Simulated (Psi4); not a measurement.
# BNH4 (SMILES BN): PBE0/6-31G(d) (spherical functions, sweep point 7)

What is the vertical ionisation energy of BNH4 at PBE0/6-31G* (spherical functions, sweep point 7)? 

The results are computed with Psi4 1.11.

4 further runs of the same task are left out: 4 set aside as unsound or not needed.

## (1) The structure to begin with

BNH4 has 6 atoms, charge 0, and is taken as a singlet. As SMILES, `BN`. The coordinates come from a PBE0-D4/def2-TZVP relaxation.

Bond lengths: B1–N2 1.385 Å, B1–H3 1.197 Å, B1–H4 1.197 Å, N2–H5 1.006 Å, N2–H6 1.006 Å. Angles: B1–N2–H5 123.2°, B1–N2–H6 123.2°, N2–B1–H3 119.0°, N2–B1–H4 119.0°, H5–N2–H6 113.5°, H3–B1–H4 122.0°.

## (2) The energy at PBE0/6-31G(d) (spherical functions, sweep point 7)

File job.py:

```python
import psi4

psi4.set_memory('1600 MB')
psi4.set_num_threads(1)
psi4.set_output_file('run.log', False)

geom = psi4.geometry("""
0 1
B     -0.24226289    -1.28425787    -0.04837699
N      0.27608899     1.28010048     0.02040904
H      0.42670016    -2.58514534     1.67713194
H     -1.34548500    -2.13293388    -1.83152256
H     -0.22979070     2.48253321    -1.36211459
H      1.19430691     2.11913888     1.45754576
units au
symmetry c1
""")

psi4.set_options({
    'puream': True,
    'scf_type': 'pk',
    'dft_radial_points': 150,
    'dft_spherical_points': 974,
})

E, wfn = psi4.energy("pbe0/6-31G*", return_wfn=True)
print(f'pbe0/6-31G* energy: {E:.10f} Eh')
```

Started as:

```sh
$ python job.py
```

run.log:

```text
[...]
  Running in c1 symmetry.
[...]
  Nuclear repulsion =   32.316093054913715
[...]
  Multiplicity = 1
[...]
  Nalpha       = 8
  Nbeta        = 8
[...]
    Number of basis functions: 36
[...]
   @RKS iter   1:   -81.75567112943553   -3.67315e-01   1.66316e-02 ADIIS/DIIS
[...]
   @RKS iter   7:   -81.92261044008180   -6.14170e-09   1.19094e-07 DIIS
[...]
    Orbital Energies [Eh]
    ---------------------
    Doubly Occupied:
       1A    -14.390503     2A     -6.753332     3A     -0.891403
       4A     -0.535742     5A     -0.526253     6A     -0.395852
       7A     -0.321322     8A     -0.307392
[...]
  @RKS Final Energy:   -81.92261044008180
   => Energetics <=
    Nuclear Repulsion Energy =             32.3160930549137149
    One-Electron Energy =                -173.5193376542011663
    Two-Electron Energy =                  68.6785382978466146
    DFT Exchange-Correlation Energy =      -9.3979041386409623
    Empirical Dispersion Energy =           0.0000000000000000
    VV10 Nonlocal Energy =                  0.0000000000000000
    Total Energy =                        -81.9226104400817974
[...]
 Multipole Moments:
 ------------------------------------------------------------------------------------
     Multipole            Electronic (a.u.)      Nuclear  (a.u.)        Total (a.u.)
 ------------------------------------------------------------------------------------
 L = 1.  Multiply by 2.5417464519 to convert [e a0] to [Debye]
 Dipole X            :          0.0860637            0.0811556            0.1672193
 Dipole Y            :          0.4262154            0.4016450            0.8278603
 Dipole Z            :          0.0114623            0.0107185            0.0221808
 Magnitude           :                                                    0.8448710
[...]
```

Standard output:

```text
pbe0/6-31G* energy: -81.9226104401 Eh
```

Wall time 7.5 s (1 thread of AMD EPYC 9R45 (Zen 5), shared host); peak memory 1.1 GiB.

## (3) The doublet cation

File bh4n.py:

```python
import psi4

psi4.set_memory(1600000000)
psi4.set_num_threads(1)
psi4.set_output_file('psi4.out', False)

geom = psi4.geometry("""
1 2
B     -0.24226289    -1.28425787    -0.04837699
N      0.27608899     1.28010048     0.02040904
H      0.42670016    -2.58514534     1.67713194
H     -1.34548500    -2.13293388    -1.83152256
H     -0.22979070     2.48253321    -1.36211459
H      1.19430691     2.11913888     1.45754576
units au
symmetry c1
""")

psi4.set_options({
    'basis': '6-31G*',
    'reference': 'uks',
    'puream': True,
    'scf_type': 'pk',
    'dft_radial_points': 150,
    'dft_spherical_points': 974,
    'maxiter': 150,
})

e, wfn = psi4.energy('pbe0', molecule=geom, return_wfn=True)
print('E =', round(e, 9))
for k, v in sorted(psi4.core.scalar_variables().items()):
    print(f'{k:45s} {v:18.10f}')
```

Started as:

```sh
$ python bh4n.py
```

psi4.out:

```text
[...]
  Running in c1 symmetry.
[...]
  Nuclear repulsion =   32.316093054913715
[...]
  Multiplicity = 2
[...]
  Nalpha       = 8
  Nbeta        = 7
[...]
    Number of basis functions: 36
[...]
   @UKS iter   1:   -81.36384657520456    2.45096e-02   1.50759e-02 DIIS/ADIIS
[...]
   @UKS iter  12:   -81.49213528158940   -6.81025e-09   1.82849e-07 DIIS
[...]
   @S^2 Observed:                7.572632942E-01
[...]
    Orbital Energies [Eh]
    ---------------------
    Alpha Occupied:
       1A    -14.670617     2A     -7.110060     3A     -1.170833
       4A     -0.862538     5A     -0.812182     6A     -0.734713
       7A     -0.699731     8A     -0.582667
    Alpha Virtual:
       9A     -0.264589    10A     -0.133108    11A     -0.098219
      12A     -0.091433    13A     -0.006135    14A     -0.003001
      15A      0.162943    16A      0.194487    17A      0.195148
      18A      0.303881    19A      0.500899    20A      0.512693
      21A      0.574179    22A      0.612764    23A      0.682179
      24A      0.686209    25A      0.899429    26A      0.911237
[...]
  @UKS Final Energy:   -81.49213528158940
   => Energetics <=
    Nuclear Repulsion Energy =             32.3160930549137149
    One-Electron Energy =                -168.6161253280370715
    Two-Electron Energy =                  63.9340730093275127
    DFT Exchange-Correlation Energy =      -9.1261760177935578
    Empirical Dispersion Energy =           0.0000000000000000
    VV10 Nonlocal Energy =                  0.0000000000000000
    Total Energy =                        -81.4921352815893982
[...]
 Multipole Moments:
 ------------------------------------------------------------------------------------
     Multipole            Electronic (a.u.)      Nuclear  (a.u.)        Total (a.u.)
 ------------------------------------------------------------------------------------
 L = 1.  Multiply by 2.5417464519 to convert [e a0] to [Debye]
 Dipole X            :         -0.1695331            0.0811556           -0.0883775
 Dipole Y            :         -0.8387009            0.4016450           -0.4370560
 Dipole Z            :         -0.0223934            0.0107185           -0.0116749
 Magnitude           :                                                    0.4460547
[...]
```

Standard output:

```text
E = -81.492135282
CURRENT ENERGY                                    -81.4921352816
CURRENT REFERENCE ENERGY                          -81.4921352816
DD SOLVATION ENERGY                                 0.0000000000
DFT FUNCTIONAL TOTAL ENERGY                       -81.4921352816
DFT TOTAL ENERGY                                  -81.4921352816
DFT VV10 ENERGY                                     0.0000000000
DFT XC ENERGY                                      -9.1261760178
GRID ELECTRONS ALPHA                                8.0000000016
GRID ELECTRONS BETA                                 7.0000000013
GRID ELECTRONS TOTAL                               15.0000000030
NUCLEAR REPULSION ENERGY                           32.3160930549
ONE-ELECTRON ENERGY                              -168.6161253280
PCM POLARIZATION ENERGY                             0.0000000000
PE ENERGY                                           0.0000000000
SCF ITERATION ENERGY                              -81.4921352816
SCF ITERATIONS                                     12.0000000000
SCF TOTAL ENERGY                                  -81.4921352816
TWO-ELECTRON ENERGY                                63.9340730093
XC GRID RADIAL POINTS                             150.0000000000
XC GRID SPHERICAL POINTS                          974.0000000000
XC GRID TOTAL POINTS                           832012.0000000000
```

Run time: 16 s. Hardware: 1 thread of AMD EPYC 9R45 (Zen 5), shared host; peak memory 1.1 GiB.

## (4) Outcome

At PBE0/6-31G* (spherical functions, sweep point 7):

| quantity | value |
| --- | --- |
| singlet BNH4: total energy | -81.92261 Eh |
| singlet BNH4: dipole moment | 2.15 D |
| singlet BNH4: HOMO energy | -8.36 eV |
| singlet BNH4: LUMO energy | 0.89 eV |
| singlet BNH4: HOMO–LUMO gap | 9.25 eV |
| doublet cation: total energy | -81.49214 Eh |
| doublet cation: HOMO energy (highest over α and β) | -15.85 eV |
| doublet cation: LUMO energy (lowest over α and β) | -14.59 eV |
| doublet cation: ⟨S²⟩ | 0.757 |
| vertical ionisation energy (to the doublet cation) | 11.714 eV |

**Reading.** Removing an electron at fixed nuclei costs 11.71 eV (270 kcal/mol). The negative HOMO energy of the first species, 8.36 eV, lies 3.35 eV below that difference.
